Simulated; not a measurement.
C₂H₆O, charge -1, doublet, at the geometry of the source list (a state made from the parent by changing its charge; the spin is typed, not shown lowest) (a gas-phase anion, which may not be bound at this level); PBE0/3-21G.

Input for the program:
Input:
```yaml
crystal:
  periodic: [false, false, false]
  atoms:
    - {symbol: C, position_ang: [-0.86930000, 0.22680000, 0.20460000]}
    - {symbol: C, position_ang: [0.39090000, -0.35480000, -0.42720000]}
    - {symbol: O, position_ang: [1.55550000, 0.35850000, -0.07850000]}
    - {symbol: H, position_ang: [-1.74190000, -0.32460000, -0.13350000]}
    - {symbol: H, position_ang: [-0.98010000, 1.27070000, -0.07670000]}
    - {symbol: H, position_ang: [-0.81650000, 0.16210000, 1.29060000]}
    - {symbol: H, position_ang: [0.49360000, -1.41380000, -0.14560000]}
    - {symbol: H, position_ang: [0.33390000, -0.29170000, -1.51610000]}
    - {symbol: H, position_ang: [1.63380000, 0.36670000, 0.88230000]}
basis:
  gaussian:
    orbitals: 3-21G.json
hamiltonian:
  xc: pbe0
total_charge: -1
magnetization: {spin_polarized: true, initial_magnetization: 1}
scf: {lower_state_search: standard}
```
The basis file holds 3-21G in the JSON format of the Basis Set Exchange.

It wrote (shortened):

```
Functional definition: PBE0
460 factors; integrals over basis functions are off by at most 1.0e-3 eV
mean field evaluation 1: about -4183.8019 eV, gradient 1.4e1 eV
mean field evaluation 2: about -4183.3037 eV, gradient 1.8e1 eV
mean field evaluation 4: about -4185.0897 eV, gradient 1.7e0 eV
mean field evaluation 8: about -4185.2229 eV, gradient 3.4e-1 eV
mean field evaluation 16: about -4185.2243 eV, gradient 9.2e-4 eV
mean field -4185.22429035 eV, -153.8041558236 hartree, gradient 4.2e-5 eV, S^2 0.751418; 2 other end points of the search recorded, 0 dependent functions left out
reference -4185.22430437 eV, -153.8041563386 hartree; 14, 13 occupied and 25, 26 virtual orbitals, 460 factors
Total energy: -4185.22430437 eV, -153.8041563386 hartree
```
